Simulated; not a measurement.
Input file:

```yaml
crystal:
  periodic: [false, false, false]
  atoms:
    - {symbol: N, position_ang: [-1.766631, -0.012635, -0.019666]}
    - {symbol: H, position_ang: [-2.063911, 0.955198, -0.019665]}
    - {symbol: H, position_ang: [-2.063910, -0.414934, 0.860594]}
    - {symbol: H, position_ang: [-0.701631, -0.012635, -0.019666]}
    - {symbol: Si, position_ang: [1.054369, -0.012634, -0.019666]}
basis:
  gaussian: {orbitals: cc-pVDZ}
magnetization: {spin_polarized: true, initial_magnetization: 2}
correlation: {method: ccsdt_q, electrons: outside_noble_gas}
```

```sh
$ dft run in.yaml --threads 1 --pin off --events-out ev --progress --plain --max-ram 2393MiB
```

Log:

```
888 factors; integrals over basis functions are off by at most 2.2e-7 eV
mean field evaluation 1: about -9385.2690 eV, gradient 2.2e1 eV
mean field evaluation 2: about -9385.2697 eV, gradient 2.2e1 eV
mean field evaluation 4: about -9387.7965 eV, gradient 2.0e0 eV
mean field evaluation 8: about -9387.8563 eV, gradient 7.8e-2 eV
mean field evaluation 16: about -9388.0910 eV, gradient 4.5e0 eV
mean field evaluation 32: about -9387.8566 eV, gradient 3.2e-2 eV
mean field evaluation 64: about -9387.0950 eV, gradient 6.7e0 eV
mean field evaluation 96: about -9387.9422 eV, gradient 3.4e0 eV
mean field evaluation 128: about -9387.8562 eV, gradient 7.6e-2 eV
mean field evaluation 160: about -9388.3437 eV, gradient 1.2e-1 eV
...
cycle  20  -7.70429306 eV  change   -7.2e-6 eV  update   1.0e-5
cycle  21  -7.70429707 eV  change   -4.0e-6 eV  update   6.7e-6
cycle  22  -7.70429709 eV  change   -2.0e-8 eV  update   4.8e-6
cycle  23  -7.70429540 eV  change    1.7e-6 eV  update   3.9e-6
cycle  24  -7.70429457 eV  change    8.2e-7 eV  update   3.5e-6
cycle  25  -7.70429544 eV  change   -8.7e-7 eV  update   3.0e-6
cycle  26  -7.70429688 eV  change   -1.4e-6 eV  update   2.7e-6
cycle  27  -7.70429815 eV  change   -1.3e-6 eV  update   2.2e-6
cycle  28  -7.70429793 eV  change    2.3e-7 eV  update   1.7e-6
cycle  29  -7.70429722 eV  change    7.1e-7 eV  update   1.2e-6
perturbative correction -0.01421711 eV, -0.0005224692 hartree
Total energy: -9396.06289333 eV, -345.2989424495 hartree
```

Ran on 1 thread of Arm Neoverse V1, shared host: 56 s wall, 0.49 GiB peak host memory.
